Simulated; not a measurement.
Pyrite RuS2, treated with PBE-D4 (PAW). The runs warned that an interatomic distance lies near a switch of the D4 dispersion term, which can move the cell.

Settings: plane-wave cutoff 520 eV, 6×6×6 k mesh, Fermi–Dirac smearing 0.01 eV, no spin polarisation, scalar-relativistic PAW data made under PBE.

The cell is scaled about its equilibrium volume:

Shape and atoms are relaxed at each volume.

```json
[
 {"V (Å³/atom)": "14.061", "P (GPa)": "8.45", "direct gap at Γ (eV)": "0.835", "smallest gap on the k mesh (eV)": "0.578"},
 {"V (Å³/atom)": "14.354", "P (GPa)": "3.98", "direct gap at Γ (eV)": "0.824", "smallest gap on the k mesh (eV)": "0.579"},
 {"V (Å³/atom)": "14.647", "P (GPa)": "-0.01", "direct gap at Γ (eV)": "0.821", "smallest gap on the k mesh (eV)": "0.588"},
 {"V (Å³/atom)": "14.940", "P (GPa)": "-3.54", "direct gap at Γ (eV)": "0.814", "smallest gap on the k mesh (eV)": "0.592"},
 {"V (Å³/atom)": "15.233", "P (GPa)": "-6.68", "direct gap at Γ (eV)": "0.802", "smallest gap on the k mesh (eV)": "0.589"}
]
```

The fundamental gap (0.58 eV at the equilibrium volume, with added k points) lies elsewhere than Γ–Γ.

Spin–orbit coupling is not included.

The program is an electronic-structure code.
